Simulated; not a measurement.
Reactions of C$_{2}$H$_{6}$FNO (`NCOCF`).

Isolated molecules relaxed with PBE0-D4/def2-TZVP; ΔE leaves out vibrations. CBS: MP2 limit from def2 TZ/QZ plus the TZ coupled-cluster correction, frozen cores. This one scheme is used for every species. Each species was taken in one conformer, which may not be the lowest.

Order these by ΔE at CCSD(T)/CBS, lowest first. (Best estimate.)
A. `NCOCF` + `OCO` → `NCOCO` + `OCF`
B. `NCOCF` + CH₄ → `CCOCN` + H–F
C. `NCOCF` + H–F → `FCOCF` + NH₃

B (-0.14 eV), C (+0.12 eV), A (+0.22 eV).

Largest T1 diagnostic: 0.012, for `FCOCF`.

Wall times of runs on species here: PBE0-D4/def2-TZVP vibrational analysis (5 runs), 1.2 to 60 s each. They ran on 2 threads of AMD EPYC 7R13 (where recorded). Some shared hosts; development build.
